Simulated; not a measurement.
**Relaxing TaRe3**

Computed with an electronic-structure code, DFT PBE, scalar-relativistic, plane waves, PAW. Cutoff 420 eV, Γ-centred k mesh, Gaussian smearing, no spin polarisation in the final step.

The start puts TaRe3 on the Na3As structure type (P6_3/mmc, No. 194), with Ta in place of As, Re in place of Na, at a guessed volume.

```
Ta Re
1.0
     4.50451    0.00000    0.00000
    -2.25225    3.90102    0.00000
     0.00000    0.00000    7.86948
Ta Re
2 6
Direct
  0.33333 0.66667 0.25000
  0.66667 0.33333 0.75000
  0.00000 0.00000 0.25000
  0.00000 0.00000 0.75000
  0.33333 0.66667 0.58330
  0.66667 0.33333 0.08330
  0.33333 0.66667 0.91670
  0.66667 0.33333 0.41670
```

Cell and atoms relax at zero pressure; the relaxation can't lower the symmetry of the start. After a coarse first stage the cell is made exact in the group found at 0.06 Å.

Energies over the elements count from the elements' standard structures at the same level, with no empirical corrections.

(1) Which crystal results?

(2) What are its volume, energy, density and gap?

Results:

(1) It keeps P6_3/mmc (No. 194). The result has the Na3As structure. Conventional cell: a = 4.497 Å, c = 7.731 Å. Ta is coordinated by 5 Re at 2.56–2.60 Å and 6 Re at 2.91 Å; Re on Wyckoff site b (2 atoms of the primitive cell) is coordinated by 3 Ta at 2.60 Å and 6 Re at 2.91 Å; around Re on Wyckoff site f (4 atoms of the primitive cell) lie 1 Ta at 2.56 Å, 1 Re at 2.62 Å, 6 Re at 2.88–2.91 Å and 3 Ta at 2.91 Å.

```xyz
8
Lattice="4.4970 0.0000 0.0000 -2.2485 3.8945 0.0000 0.0000 0.0000 7.7308" Properties=species:S:1:pos:R:3 pbc="T T T"
Ta    0.0000    2.5963    1.9327
Ta    2.2485    1.2982    5.7981
Re    0.0000    0.0000    1.9327
Re    0.0000    0.0000    5.7981
Re    0.0000    2.5963    4.4883
Re    2.2485    1.2982    0.6229
Re    0.0000    2.5963    7.1080
Re    2.2485    1.2982    3.2426
```

(2) The volume per atom is 16.92 Å³. The density is 18.14 g/cm³ and the energy over the elements is 0.77 eV/atom. The gap on the 12×12×6 mesh is 0 eV (a metal).

The final run used a 12×12×6 mesh on its 8-atom cell and 0.10 eV smearing. For metals, differences of a few meV/atom aren't resolved. Spin–orbit coupling is left out. A structure relaxed within its symmetry needn't be a true minimum. The steps took about 6 core-minutes in all.